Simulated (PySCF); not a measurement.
A geometry optimisation on `C=NC(=C)[S-]`.

Method: PBE0-D3(BJ)/def2-SVP geometry optimisation, gas phase (PySCF 2.14.0). Start geometry: GFN2-xTB. The input is one job of a driver script: a line of settings, then coordinates in Å.

Input:
```
{"job": {"xc": "PBE0", "basis": "def2-SVP", "d3": "d3bj", "grid": 1, "kind": "geom"}, "charge": -1, "multiplicity": 1}
C      1.667261     0.420998     0.407652
N      0.512739     0.665444    -0.027006
C     -0.462290    -0.340381    -0.081185
C     -1.657871     0.066032    -0.568440
S     -0.136353    -1.943465     0.435714
H      1.988822    -0.561665     0.767018
H      2.394269     1.227058     0.433471
H     -1.807373     1.088470    -0.879515
H     -2.485642    -0.616497    -0.658411
```

Give the output.

```
step   0  E = -569.06537179  max force = 0.020899
step   1  E = -569.06812037  max force = 0.002636
step   2  E = -569.06804560  max force = 0.002507
step   3  E = -569.06813388  max force = 0.001109
step   4  E = -569.06814506  max force = 0.000346
optimisation converged
```

Energies in Eh; «max force» is the largest Cartesian gradient component in Eh/bohr.

How much energy does the optimisation release, in eV?

E(step 0) − E(last step) = 0.002773 Eh, which is 0.075 eV.

Give the first gradient maximum in eV/Å.

With 1 Eh/bohr = 51.422 eV/Å, 1.075 eV/Å.

Main results: final energy -569.06815 Eh after 4 steps.

Where do the atoms end?

0.037 Å rms from the input after alignment:
```
atom  x, y, z in Å
C1     1.6712    0.2096    0.3753
N2     0.5083    0.4651   -0.0618
C3    -0.4598   -0.6024   -0.0964
C4    -1.6608   -0.1763   -0.5848
S5    -0.0829   -2.2052    0.4309
H6     1.9368   -0.8100    0.7235
H7     2.4186    1.0212    0.4047
H8    -1.7747    0.8690   -0.8883
H9    -2.5045   -0.8644   -0.6755
```

Hardware: x86-64 server, one thread (shared host). Cost: 22 s of wall time.
Labels such as C1 count atoms from 1, the log's own numbers from 0.
